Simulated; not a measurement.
Gas-phase electronic energies from the program, PBE0-D4/def2-TZVP geometries. CBS: MP2 limit from def2 TZ/QZ plus the TZ coupled-cluster correction, frozen cores. This one scheme is used for every species. DFT in def2-TZVPP. Each species was taken in one conformer, which may not be the lowest.

`[AlH2][O]P` + `NCS` → `NCSP` + `[OH][AlH2]`  (ligand exchange at a P–O bond)

`[AlH2][O]P`:

```xyz
7

Al    1.183    0.169    0.899
O     0.242    0.029   -0.497
P    -1.147    0.298   -1.293
H     0.487    0.678    2.223
H     2.702   -0.225    0.763
H    -1.359   -1.006   -1.834
H    -2.108    0.058   -0.260
```

`NCS`:

Cartesian coordinates in Å:
```
N 1.078 0.306 -0.200
C -0.088 -0.311 0.389
S -1.468 0.844 0.581
H 1.851 -0.349 -0.224
H 0.891 0.600 -1.150
H 0.158 -0.621 1.407
H -0.473 -1.193 -0.136
H -1.949 0.724 -0.666
```

`NCSP`:

Z-matrix (Å, degrees):
```
C
S 1 1.856
N 1 1.423 2 117.8
H 1 1.092 2 102.7 3 -121.6
H 1 1.090 2 107.5 3 124.5
P 2 2.099 1 98.2 3 -63.4
H 3 1.013 1 111.3 2 66.7
H 3 1.012 1 111.7 2 -54.5
H 6 1.418 2 99.0 1 133.8
H 6 1.419 2 99.1 1 -131.0
```

`[OH][AlH2]`:

Cartesian coordinates in Å:
```
O -1.001 0.559 -0.408
Al 0.385 -0.088 0.325
H -1.354 0.241 -1.237
H 1.158 -1.282 -0.373
H 0.813 0.570 1.693
```

```tsv
level	ΔE (kJ/mol)
r2SCAN-D4	-46.8
r2SCAN0-D4	-42.5
LC-ωPBE	-34.1
MP2/def2-SVP	-37.4
```

What does CCSD(T)/CBS give? (Estimate.)

The program gave: -38.3 kJ/mol. The listed levels differ from it by -8.5, -4.2, 4.2, 0.9 kJ/mol.

Largest T1 diagnostic among the species: 0.014.

The D4 term adds −5.3 kJ/mol with B3LYP and −2.8 kJ/mol with PBE0; it sums over pairs of atoms, weighted by their polarisabilities, and B3LYP, whose exchange is more repulsive, gets the larger term. At CCSD(T), def2-SVP lies +7.1 kJ/mol from the extrapolated value and def2-TZVPP +3.4 kJ/mol. Leaving LDA and LC-ωPBE aside and taking each functional with its dispersion term where it has one, the values, not all of them listed here, spread over 28.5 kJ/mol, from revPBE-D4 to BHLYP-D4.

B3LYP here is the variant with VWN-RPA as its local correlation; programs differ in this.

CCSD(T)/CBS has its own doubt, a few kJ/mol and more with outer-core shells, so smaller differences from it don't rank the levels.

Wall times of runs on species here (5 to 10 atoms): CCSD(T)/def2-SVP single point (4 runs), 0.51 to 4.5 s each; PBE-D4/def2-TZVPP single point (4 runs), 0.7 to 3.8 s each; PBE0-D4/def2-TZVPP single point (4 runs), 0.7 to 4.5 s each; r2SCAN0-D4/def2-TZVPP single point (4 runs), 1.4 to 7.5 s each; CCSD(T)/def2-TZVPP single point (4 runs), 2.9 s to 2.3 min each; PBE0-D4/def2-TZVP vibrational analysis (4 runs), 22 s to 3.3 min each. They ran on 2 threads of various Arm Neoverse and Intel Xeon processors (where recorded). Some hosts were shared, so the times are rough. The program was a development build.
